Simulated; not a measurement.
We consider fcc Al, described by HSE06 (PAW).

An unreconstructed slab of the (110) face, held at its r²SCAN geometry and not relaxed again under HSE06, has 8 atoms, two equal faces of 11.274 Å² each and an energy of -4301.3232 eV. A bulk cell of 2 atoms with the same orientation and in-plane k mesh has -1075.7011 eV. Energies are extrapolated to zero smearing.

Numerical settings: plane-wave cutoff 500 eV, 6×10×1 k mesh (along the axes of the cell as run), Fermi–Dirac smearing 0.1 eV, scalar-relativistic PAW data made under PBE.

Worked out: γ = (E_slab − N E_bulk per atom)/2A = [-4301.3232 − 8 × (-1075.7011/2)]/(2 × 11.274) = 0.0657 eV/Å². With 16.022 J/m² per eV/Å² this is 1.05 J/m², or 0.74 eV per surface cell and face.

Note: exact exchange on metals is sensitive to the k mesh and can open a false gap; the run warned that the count of filled bands differs between k points; the run warned that its SCF threshold was loose for the stress; the run warned that its exchange threshold was loose for the stress.
